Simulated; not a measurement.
Input file:

```yaml
crystal:
  periodic: [false, false, false]
  atoms:
    - {symbol: Br, position_ang: [0.000000, -0.032482, 0.008222]}
    - {symbol: H, position_ang: [0.000000, 1.607098, -1.705885]}
    - {symbol: H, position_ang: [0.000000, 0.967893, 1.054069]}
basis:
  gaussian: {orbitals: 6-31G, point_charges: [{charge: 0.50, position_ang: [3.303, -0.590, -0.612]}]}
total_charge: 1
correlation: {method: fic_mrcisd_q_relaxed, electrons: outside_noble_gas, active_space: {window: {electrons: 8, orbitals: 4}}}
```

```sh
$ dft run in.yaml --threads 1 --pin off --events-out ev --progress --plain --max-ram 2393MiB
```

Task: Roughly how long does this take on 1 thread of AMD EPYC 9B14, shared host, and how much host memory?

Result: 0.36 s wall and 0.23 GiB.

```
327 factors; integrals over basis functions are off by at most 7.6e-4 eV
mean field evaluation 1: about -70003.5268 eV, gradient 2.2e1 eV
mean field evaluation 2: about -70003.5294 eV, gradient 2.2e1 eV
mean field evaluation 4: about -70005.5640 eV, gradient 1.8e0 eV
mean field evaluation 8: about -70005.5817 eV, gradient 3.7e-5 eV
mean field -70005.58171711 eV, -2572.6576766163 hartree, gradient 4.7e-6 eV, S^2 0.000000; 0 other end points of the search recorded, 0 dependent functions left out; unrestricted orbitals would lower it
reference -70005.58171711 eV, -2572.6576766163 hartree; 18, 18 occupied and 15, 15 virtual orbitals, 327 factors
state -70005.58171711 eV, -2572.6576766163 hartree
contracted CI cycle   1: correlation 0.00000000 eV, 0.0000000000 hartree, residual 1.09e1 eV
contracted CI cycle   2: correlation -1.99603474 eV, -0.0733529238 hartree, residual 2.98e0 eV
contracted CI cycle   3: correlation -2.26022344 eV, -0.0830616795 hartree, residual 1.45e0 eV
contracted CI cycle   4: correlation -2.31953997 eV, -0.0852415217 hartree, residual 6.87e-1 eV
contracted CI cycle   5: correlation -2.32676966 eV, -0.0855072078 hartree, residual 2.21e-1 eV
contracted CI cycle   6: correlation -2.32748720 eV, -0.0855335768 hartree, residual 5.28e-2 eV
contracted CI cycle   7: correlation -2.32753019 eV, -0.0855351570 hartree, residual 1.56e-2 eV
contracted CI cycle   8: correlation -2.32753457 eV, -0.0855353178 hartree, residual 5.43e-3 eV
contracted CI cycle   9: correlation -2.32753524 eV, -0.0855353424 hartree, residual 2.33e-3 eV
contracted CI cycle  10: correlation -2.32753532 eV, -0.0855353452 hartree, residual 6.45e-4 eV
state -70005.58171711 eV, -2572.6576766163 hartree; corrected -70008.19158399 eV, -2572.7535874549 hartree
Total energy: -70008.19158399 eV, -2572.7535874549 hartree
```

The active space holds one configuration alone, so it describes no static correlation.

Natural occupations: 2.0000 2.0000 2.0000 2.0000.
